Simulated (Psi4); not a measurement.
# C2HNa (SMILES C#[C][Na]) at 3 levels

We compute a comparison of 3 runs (HF/STO-3G, PBE0/def2-SVP, B3LYP/6-31G*) of C2HNa. 

The results are computed with Psi4 1.11.

## (1) Starting point

C2HNa has 4 atoms, charge 0, and is taken as a singlet. As SMILES, `C#[C][Na]`. The coordinates come from a PBE0-D4/def2-TZVP relaxation.

Bond lengths: C1–C2 1.222 Å, C2–Na3 2.213 Å, C1–H4 1.067 Å. Angles: C1–C2–Na3 180.0°, C2–C1–H4 180.0°.

## (2) Energy and gradient at HF/STO-3G (run 1)

c2hna.inp reads:

```
memory 1600 MB

molecule {
  0 1
  C     -0.068600     0.869500    -0.131400
  C      0.043900    -0.335200     0.040400
  Na     0.247400    -2.516600     0.351600
  H     -0.167300     1.921800    -0.281000
  symmetry c1
  no_reorient
  no_com
}

set globals {
  puream true
  e_convergence 1e-09
  d_convergence 1e-08
  scf_type pk
}

e_tot, wfn = gradient('hf/STO-3G', return_wfn=True)
oeprop(wfn, 'LOWDIN_CHARGES', 'DIPOLE', 'WIBERG_LOWDIN_INDICES')
```

Started as:

```sh
$ psi4 c2hna.inp c2hna.out -n 1
```

c2hna.out:

```text
Psi4 1.11 release

gradient() will perform analytic gradient computation.

   => Loading Basis Set <=

    Name: STO-3G
    Role: ORBITAL
    Keyword: BASIS

         ---------------------------------------------------------
                                   SCF
                              RHF Reference
                        1 Threads,   1525 MiB Core
         ---------------------------------------------------------

  ==> Geometry <==

    Molecular point group: c1
    Full point group: C1

    Geometry (in Angstrom), charge = 0, multiplicity = 1:

[... 84 lines left out ...]
                        Total Energy        Delta E     RMS |[F,P]|
[... 3 lines left out ...]
   @RHF iter   2:  -235.11525727661103   -2.01604e-02   6.42646e-03 DIIS/ADIIS
[... 2 lines left out ...]
   @RHF iter   5:  -235.12409520043471   -1.75256e-05   3.61533e-05 DIIS
[... 2 lines left out ...]
   @RHF iter   8:  -235.12409604370529   -7.73070e-11   7.79650e-08 DIIS
[... 2 lines left out ...]
  Energy and wave function converged.
[... 29 lines left out ...]
    Nuclear Repulsion Energy =             47.1933841118322093
[... 2 lines left out ...]
    Total Energy =                       -235.1240960437071124
[... 16 lines left out ...]
 Dipole Z            :         -5.2398171            5.7459013            0.5060842
[... 67 lines left out ...]
 Dipole Z            :         -5.2398171            5.7459013            0.5060842
[... 2 lines left out ...]
 ------------------------------------------------------------------------------------
  Lowdin Charges: (a.u.)
   Center  Symbol    Alpha    Beta     Spin     Total
       1     C     3.14294  3.14294  0.00000 -0.28588
       2     C     3.21182  3.21182  0.00000 -0.42365
       3    NA     5.14573  5.14573  0.00000  0.70854
       4     H     0.49951  0.49951  0.00000  0.00098

  Total alpha = 12.00000, Total beta = 12.00000, Total charge = -0.00000

  Wiberg Bond Indices using Orthogonal Lowdin Orbitals:

  Irrep: 1 Size: 4 x 4

                 1                   2                   3                   4

    1     0.00000000000000     2.96652079002988     0.01322779910293     0.99206223039896
    2     2.96652079002988     0.00000000000000     0.48740386427707     0.00523028452996
    3     0.01322779910293     0.48740386427707     0.00000000000000     0.00270652068023
    4     0.99206223039896     0.00523028452996     0.00270652068023     0.00000000000000

  Atomic Valences:

 #  #
 Irrep: 1
      1:    3.971810819531762
      2:    3.459154938836904
      3:    0.503338184060225
      4:    0.999999035609147

    Psi4 run time: 0:00:00.63
```

Run time: 1.9 s. Hardware: 1 thread of Intel Xeon 6975P-C (Granite Rapids), shared host; peak memory 0.18 GiB.

## (3) A single-point energy at PBE0/def2-SVP (run 2)

c2hna.inp reads:

```
memory 1600 MB

molecule system {
  0 1
  C     -0.068600     0.869500    -0.131400
  C      0.043900    -0.335200     0.040400
  Na     0.247400    -2.516600     0.351600
  H     -0.167300     1.921800    -0.281000
  symmetry c1
}

set globals {
  reference            rks
  puream               true
  e_convergence        1e-09
  d_convergence        1e-08
  scf_type             pk
  dft_radial_points    99
  dft_spherical_points 590
}

e, wfn = energy("pbe0/def2-SVP", return_wfn=True)
oeprop(wfn, "WIBERG_LOWDIN_INDICES", "LOWDIN_CHARGES", "MULLIKEN_CHARGES", title="PBE0")
print_variables()
```

Started as:

```sh
$ psi4 c2hna.inp c2hna.out -n 1
```

c2hna.out:

```text
Psi4 1.11 release

   => Loading Basis Set <=

    Name: DEF2-SVP
    Role: ORBITAL
    Keyword: BASIS

         ---------------------------------------------------------
                                   SCF
                              RKS Reference
                        1 Threads,   1525 MiB Core
         ---------------------------------------------------------

  ==> Geometry <==

    Molecular point group: c1
    Full point group: C1

    Geometry (in Angstrom), charge = 0, multiplicity = 1:

       Center              X                  Y                   Z               Mass
    ------------   -----------------  -----------------  -----------------  -----------------
         C           -0.177410865776     1.900960345784    -0.271157088690    12.000000000000
         C           -0.064910865776     0.696260345784    -0.099357088690    12.000000000000
         NA           0.138589134224    -1.485139654216     0.211842911310    22.989769282000
         H           -0.276110865776     2.953260345784    -0.420757088690     1.007825032230

[... 132 lines left out ...]
   @RKS iter   1:  -238.46690205797233   -4.26447e-01   1.20420e-02 DIIS/ADIIS
[... 3 lines left out ...]
   @RKS iter   5:  -238.70189436654846   -1.04647e-02   1.85138e-04 DIIS/ADIIS
[... 3 lines left out ...]
   @RKS iter   9:  -238.70194332264617   -8.67715e-11   6.89710e-09 DIIS
[... 35 lines left out ...]
    Nuclear Repulsion Energy =             47.1933841118322093
[... 3 lines left out ...]
    Empirical Dispersion Energy =           0.0000000000000000
[... 17 lines left out ...]
 Dipole Y            :         -7.0541903            4.1574887           -2.8967015
[... 67 lines left out ...]
  "SCF TOTAL ENERGY"            =>    -238.701943322646
[... 5 lines left out ...]
  Array Variable Map:
  ----------------------------------------------------------------------------
  "CURRENT DIPOLE"              =>       0.269978396161 ... 0.413498528327 1 by 3
  "SCF DIPOLE"                  =>       0.269978396161 ... 0.413498528327 1 by 3
  "SCF TOTAL ENERGIES"          =>    -238.040454935346 ... -238.701943322646 1 by 10

    Psi4 run time: 0:00:04.91
```

It took 6.6 s on 1 thread of Intel Xeon 6975P-C (Granite Rapids), shared host; peak memory 0.49 GiB.

## (4) The energy at B3LYP/6-31G(d) (Cartesian functions) (run 3)

input.dat reads:

```
memory 1600 MB

molecule {
  0 1
  C     -0.068600     0.869500    -0.131400
  C      0.043900    -0.335200     0.040400
  Na     0.247400    -2.516600     0.351600
  H     -0.167300     1.921800    -0.281000
  symmetry c1
  no_reorient
  no_com
}

set {
  basis                6-31G*
  reference            rks
  puream               false
  e_convergence        1e-09
  d_convergence        1e-08
  scf_type             pk
  dft_radial_points    99
  dft_spherical_points 590
}

e_tot, wfn = energy("b3lyp", return_wfn=True)
oeprop(wfn, "QUADRUPOLE", "MULLIKEN_CHARGES", "DIPOLE", title="B3LYP")
```

Started as:

```sh
$ psi4 -n 1 input.dat output.dat
```

output.dat:

```text
Psi4 1.11 release

   => Loading Basis Set <=

    Name: 6-31G*
    Role: ORBITAL
    Keyword: BASIS

         ---------------------------------------------------------
                                   SCF
                              RKS Reference
                        1 Threads,   1525 MiB Core
         ---------------------------------------------------------

  ==> Geometry <==

    Molecular point group: c1
    Full point group: C1

    Geometry (in Angstrom), charge = 0, multiplicity = 1:

       Center              X                  Y                   Z               Mass
    ------------   -----------------  -----------------  -----------------  -----------------
         C           -0.068600000000     0.869500000000    -0.131400000000    12.000000000000
         C            0.043900000000    -0.335200000000     0.040400000000    12.000000000000
         NA           0.247400000000    -2.516600000000     0.351600000000    22.989769282000
         H           -0.167300000000     1.921800000000    -0.281000000000     1.007825032230

[... 131 lines left out ...]
                        Total Energy        Delta E     RMS |[F,P]|
[... 3 lines left out ...]
   @RKS iter   2:  -236.65596507167848    2.08976e+00   3.06620e-02 ADIIS/DIIS
[... 2 lines left out ...]
   @RKS iter   5:  -239.01964174762142   -4.21097e-02   2.83296e-04 ADIIS/DIIS
[... 2 lines left out ...]
   @RKS iter   8:  -239.01977458097639   -1.26834e-07   3.89485e-07 DIIS
[... 2 lines left out ...]
  Energy and wave function converged.
[... 34 lines left out ...]
    Nuclear Repulsion Energy =             47.1933841118322093
[... 2 lines left out ...]
    DFT Exchange-Correlation Energy =     -20.6937272480345698
[... 2 lines left out ...]
    Total Energy =                       -239.0197745813210588
[... 16 lines left out ...]
 Dipole Z            :         -5.3591229            5.7459013            0.3867784
[... 16 lines left out ...]
 L = 1.  Multiply by 2.5417464519 to convert [e a0] to [Debye]
 Dipole X            :         -4.2940264            4.5464921            0.2524657
 Dipole Y            :         39.9135455          -42.6227728           -2.7092273
 Dipole Z            :         -5.3591229            5.7459013            0.3867784
 Magnitude           :                                                    2.7483175

 L = 2.  Multiply by 1.3450342976 to convert [e a0^2] to [Debye ang]
 Quadrupole XX       :        -16.7799808            2.6463828          -14.1335979
 Quadrupole XY       :         25.2269753          -27.1985520           -1.9715766
 Quadrupole XZ       :         -3.5382899            3.8159725            0.2776827
[... 5 lines of this table left out ...]
 Traceless ZZ        :         84.1075683          -90.7126043           -6.6050360

 ------------------------------------------------------------------------------------
  Mulliken Charges: (a.u.)
   Center  Symbol    Alpha    Beta     Spin     Total
       1     C     3.17906  3.17906  0.00000 -0.35812
       2     C     3.12813  3.12813  0.00000 -0.25625
       3    NA     5.25510  5.25510  0.00000  0.48980
       4     H     0.43772  0.43772  0.00000  0.12457

   Total alpha = 12.00000, Total beta = 12.00000, Total charge =  0.00000

    Psi4 run time: 0:00:04.35
```

Wall time 5.4 s (1 thread of Intel Xeon 6975P-C (Granite Rapids), shared host); peak memory 0.52 GiB.

## (5) All runs side by side

```
run                               level      task  Cartesian functions  energy (Eh)  dipole moment (D)  HOMO energy (eV)  LUMO energy (eV)  wall time
  1                           HF/STO-3G  gradient                   no  -235.124096               9.14             -4.42             11.02      1.9 s
  2                       PBE0/def2-SVP    energy                   no  -238.701943               7.47             -5.70             -1.34      6.6 s
  3  B3LYP/6-31G* (Cartesian functions)    energy                  yes  -239.019775               6.99             -5.26             -1.75      5.4 s
```

## (6) Summary of results

| quantity | value |
| --- | --- |
| run 3: total energy | -239.01977 Eh |
| run 3: dipole moment | 6.99 D |
| run 3: HOMO energy | -5.26 eV |
| run 3: LUMO energy | -1.75 eV |
| run 3: HOMO–LUMO gap | 3.51 eV |

**Reading.** The dipole moment runs from 6.99 D (B3LYP/6-31G*) to 9.14 D (HF/STO-3G). The HOMO–LUMO gap runs from 3.51 eV (B3LYP/6-31G*) to 15.44 eV (HF/STO-3G). Totals of different functionals can't be ranked against each other. All runs together took 14 s, the longest 6.6 s.
